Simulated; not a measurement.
**What a trial cell of YAu2 relaxes into**

Method: DFT PBE, scalar-relativistic, plane waves, PAW. Cutoff 420 eV, Γ-centred k mesh, Gaussian smearing, no spin polarisation in the final step.

YAu2 was placed on the sites of a reported Cr2B cell (I4/mcm, No. 140), with Y in place of B, Au in place of Cr, at a guessed volume.

```
Y Au
1.0
    -3.35869    3.35869    2.79578
     3.35869   -3.35869    2.79578
     3.35869    3.35869   -2.79578
Y Au
2 4
Direct
  0.25000 0.25000 0.00000
  0.75000 0.75000 0.00000
  0.66700 0.16700 0.83400
  0.16700 0.33300 0.50000
  0.33300 0.83300 0.16600
  0.83300 0.66700 0.50000
```

Cell and atoms relax at zero pressure; the relaxation can't lower the symmetry of the start. After a coarse first stage the cell is made exact in the group found at 0.06 Å.

The zero of energy is the elements' standard structures at the same level; no fitted shifts are applied.

Which crystal results?

It keeps I4/mcm (No. 140), but not the shape of the type it started on. Conventional cell: a = 5.985 Å, c = 7.928 Å. Y has 8 Au at 3.00 Å; around Au lie 1 Au at 2.69 Å, 4 Y at 3.00 Å and 4 Au at 3.18 Å.

```xyz
6
Lattice="-2.9926 2.9926 3.9642 2.9926 -2.9926 3.9642 2.9926 2.9926 -3.9642" Properties=species:S:1:pos:R:3 pbc="T T T"
Y     0.0000    0.0000    1.9821
Y     0.0000    0.0000    5.9463
Au    0.9516    3.9442    0.0000
Au    2.0409    0.9516    0.0000
Au    2.0409   -0.9516    3.9642
Au    0.9516    2.0409    3.9642
```

What are its volume, energy, density and gap?

The volume per atom is 23.67 Å³, the density is 11.29 g/cm³ and the energy over the elements is -0.59 eV/atom. The gap on the 10×10×10 mesh is 0 eV (a metal).

The final run used a 10×10×10 mesh on its 6-atom cell and 0.10 eV smearing. The k mesh leaves about 4 meV/atom of noise in metals. Spin–orbit coupling is left out. Symmetry constrained the relaxation, so the result can be a saddle point.

Cost: 3 runs of about 5.7 core-minutes in all, on Arm Neoverse V2 (shared hosts).